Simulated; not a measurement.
System: CF3, charge -1, multiplicity 1. It need not be the lowest isomer of its formula. Whether it binds its extra electron was not tested at this geometry. 
Geometry from a B3LYP-D3(BJ)/def2-TZVP optimisation:
```xyz
4

C      0.0005    -0.0013     0.5550
F     -0.0165     1.2686    -0.1203
F      1.1064    -0.6197    -0.1258
F     -1.0903    -0.6480    -0.1239
```
Charge -1, spin multiplicity 1.

Basis-set convergence of Hartree-Fock and CCSD correlation energies (hartree) with the program. Valence correlation only, unless marked. No spin-orbit coupling. Non-relativistic.

```csv
basis,functions,E(HF),"E(corr, CCSD)"
aug-cc-pVDZ,92,-336.18679,-0.77325
aug-cc-pVTZ,184,(withheld),(withheld)
```

**Question.** What belongs in the gaps?

**Answer.** 
- aug-cc-pVTZ, E(HF): -336.27528
- aug-cc-pVTZ, E(corr, CCSD): -0.95218
